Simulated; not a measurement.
The input, for the program:

```yaml
crystal:
  periodic: [false, false, false]
  atoms:
    - {symbol: B, position_ang: [0.000000, -1.358854, -0.090412]}
    - {symbol: Si, position_ang: [0.000000, 0.218790, 1.056852]}
    - {symbol: Si, position_ang: [0.000000, 0.293674, -1.113422]}
    - {symbol: H, position_ang: [0.000000, 0.295418, 2.546020]}
basis:
  gaussian: {orbitals: def2-SVPD}
correlation: {active_space: {window: {electrons: 2, orbitals: 2}, places: [1, 2]}}
scf: {lower_state_search: light}
```

```sh
$ dft run in.yaml --threads 1 --pin off --events-out ev --progress --plain --max-ram 2393MiB
```

Problem. One thing in this input was set wrong on purpose, beside settings that are merely unusual. What is the gravest fault, and what does the program do?

Solution. Two definitions of the active space. How the run ends: refused.
```
Error: invalid value for `correlation.active_space`: name one of window, places and ras
```

Cost: the run behind this (4 atoms in its input) lasted 0.03 s of wall time on one thread of Arm Neoverse V1. The host was shared, and the program was a development build.
